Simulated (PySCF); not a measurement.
Lewis adducts of In(Cl)3. Gas-phase values, no solvent. One relaxed conformer stands for each flexible species; it need not be the lowest. Strings in code marks are SMILES.

Level of theory: B3LYP-D3(BJ)/def2-TZVP // B3LYP-D3(BJ)/def2-SVP (PySCF). All candidates: neutral, multiplicity 1. B3LYP has the VWN-RPA correlation part, as in Gaussian. Delta-SCF ions had no search for a lower state. 

```yaml
dipole_moment: 5.89 D
HOMO–LUMO gap: 6.11 eV
vertical ionisation energy (Delta-SCF): 10.44 eV
```

Task: Name which member has these values.
(A) [In(Cl)3(NH3)]
(B) `[Cl][In]([Cl])[Cl]`
(C) `c1ccncc1`
(D) `CN(C)C`

Result: A, [In(Cl)3(NH3)]. The others give `[Cl][In]([Cl])[Cl]`: 0.00 D, 5.58 eV, 11.25 eV; `CN(C)C`: 0.42 D, 6.70 eV, 8.29 eV; `c1ccncc1`: 2.22 D, 6.10 eV, 9.50 eV
